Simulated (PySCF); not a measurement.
# singlet CHCl: levels of theory compared

We compute a comparison of 6 runs (B2PLYP/def2-TZVPPD, BLYP/def2-TZVPPD, M06-2X/def2-TZVPPD, TPSS/def2-TZVPPD, revPBE/def2-TZVPPD, wB97X/def2-TZVPPD) of singlet CHCl. The job is set up through a Python script.

The results are computed with PySCF 2.14.0.

4 further runs of the same task are left out: 4 set aside as unsound or not needed. Runs told in other sessions of the task aren't counted.

## Step 1: The molecule

CHCl has 3 atoms, charge 0, and is taken as a singlet. SMILES of the parent species: `[CH]Cl`. The coordinates come from a GFN2-xTB relaxation. That shape belongs to the parent species and isn't relaxed for this state.

Bond lengths: C1–Cl2 1.629 Å, C1–H3 1.069 Å. Angles: Cl2–C1–H3 126.4°.

## Step 2: The energy at B2PLYP/def2-TZVPPD (run 1)

File calc.py:

```python
from pyscf import gto, dft, mp

mol = gto.Mole()
mol.atom = '''
C     -0.414587    -0.653675    -0.293134
Cl     2.203458    -0.038456     1.203321
H     -1.788871     0.692131    -0.910187
'''
mol.max_memory = 1860
mol.verbose = 3
mol.unit = 'bohr'
mol.basis = 'def2-tzvppd'
mol.build()

mf = dft.RKS(mol, xc='0.53*HF + 0.47*B88, 0.73*LYP')
mf.conv_tol = 1e-10
mf.grids.level = 5
mf.kernel()
if not mf.converged:
    mf = mf.newton().run(mf.mo_coeff, mf.mo_occ)

pt = mp.MP2(mf, frozen=6).run()
e_tot = mf.e_tot + 0.27 * pt.e_corr
print('PT2 part  %.8f' % (0.27 * pt.e_corr))
print('E(%s) = %.9f' % ('B2PLYP', e_tot))
```

Run with:

```sh
$ OMP_NUM_THREADS=1 python calc.py
```

Standard output:

```text
converged SCF energy = -498.505604438698
E(RMP2) = -498.912737181964  E_corr = -0.407132743266435
E(SCS-RMP2) = -498.910391671802  E_corr = -0.404787233103539
PT2 part  -0.10992584
E(B2PLYP) = -498.615530279
```

Wall time 8.4 s (1 thread of Arm Neoverse V2, shared host); peak memory 0.51 GiB.

## Step 3: The energy at BLYP/def2-TZVPPD (run 2)

File input.py:

```python
from pyscf import gto, dft

mol = gto.M(
    atom='''
C     -0.414587    -0.653675    -0.293134
Cl     2.203458    -0.038456     1.203321
H     -1.788871     0.692131    -0.910187
''',
    verbose=3,
    charge=0,
    basis='def2-tzvppd',
    unit='bohr',
    max_memory=1860,
)

mf = dft.RKS(mol, xc='blyp')
mf.conv_tol = 1e-10
mf.grids.level = 5
mf.kernel()
if not mf.converged:
    mf = mf.newton().run(mf.mo_coeff, mf.mo_occ)

etot = mf.e_tot
print('E(%s) = %.9f' % ('BLYP', etot))
```

Run with:

```sh
$ OMP_NUM_THREADS=1 python input.py
```

Standard output:

```text
converged SCF energy = -498.767844810306
E(BLYP) = -498.767844810
```

It took 7.5 s on 1 thread of Arm Neoverse V2, shared host; peak memory 0.51 GiB.

## Step 4: The energy at M06-2X/def2-TZVPPD (run 3)

File input.py:

```python
from pyscf import gto, dft

molecule = gto.M(
    atom='''
C     -0.219390    -0.345910    -0.155120
Cl     1.166020    -0.020350     0.636770
H     -0.946630     0.366260    -0.481650
''',
    charge=0,
    basis='def2-tzvppd',
    spin=0,
    verbose=3,
    max_memory=1860,
)

calc0 = dft.RKS(molecule, xc='m06-2x')
calc0.grids.level = 5
calc0.conv_tol = 1e-10
calc0.kernel()
if not calc0.converged:
    calc0 = calc0.newton().run(calc0.mo_coeff, calc0.mo_occ)

etot = calc0.e_tot
print('E = %.10f Eh' % etot)
```

Run with:

```sh
$ OMP_NUM_THREADS=1 python input.py
```

Standard output:

```text
converged SCF energy = -498.744880181731
E = -498.7448801817 Eh
```

Wall time 18 s (1 thread of Arm Neoverse V2, shared host); peak memory 0.55 GiB.

Runs 4 to 5 aren't shown in full; the table further down has their settings and results.

## Step 5: A single-point energy at wB97X/def2-TZVPPD (run 6)

File calc.py:

```python
from pyscf import gto, dft

mol = gto.Mole()
mol.atom = 'C -0.219390 -0.345910 -0.155120; Cl 1.166020 -0.020350 0.636770; H -0.946630 0.366260 -0.481650'
mol.charge = 0
mol.basis = 'def2-tzvppd'
mol.verbose = 3
mol.max_memory = 1860
mol.build()

myscf = dft.RKS(mol, xc='wb97x')
myscf.grids.level = 5
myscf.conv_tol = 1e-10
myscf.kernel()
if not myscf.converged:
    myscf = myscf.newton().run(myscf.mo_coeff, myscf.mo_occ)

energy = myscf.e_tot
print('Final energy', energy)
```

Run with:

```sh
$ OMP_NUM_THREADS=1 python calc.py
```

Standard output:

```text
converged SCF energy = -498.764921617037
Final energy -498.7649216170369
```

Wall time 14 s (1 thread of Arm Neoverse V2, shared host); peak memory 0.51 GiB.

## Step 6: All runs side by side

```csv
run,level,frozen core orbitals,energy (Eh),dipole moment (D),HOMO energy (eV),LUMO energy (eV),wall time
1,B2PLYP/def2-TZVPPD,6,-498.615530,1.58,-7.36,-1.46,8.4 s
2,BLYP/def2-TZVPPD,–,-498.767845,1.60,-4.66,-4.16,7.5 s
3,M06-2X/def2-TZVPPD,–,-498.744880,1.57,-7.39,-1.99,18 s
4,TPSS/def2-TZVPPD,–,-498.810233,1.58,-4.87,-4.12,17 s
5,revPBE/def2-TZVPPD,–,-498.689558,1.58,-4.70,-4.24,8.1 s
6,wB97X/def2-TZVPPD,–,-498.764922,1.64,-8.56,-0.70,14 s
```

## Step 7: What came out

```
            quantity          value
 run 6: total energy  -498.76492 Eh
run 6: dipole moment         1.64 D
  run 6: HOMO energy       -8.56 eV
  run 6: LUMO energy       -0.70 eV
run 6: HOMO–LUMO gap        7.86 eV
```

In words: The dipole moment (its size) runs from 1.57 D (M06-2X/def2-TZVPPD) to 1.64 D (wB97X/def2-TZVPPD). The HOMO–LUMO gap runs from 0.46 eV (revPBE/def2-TZVPPD) to 7.86 eV (wB97X/def2-TZVPPD). Totals of different functionals can't be ranked against each other. All runs together took 73 s, the longest 18 s.
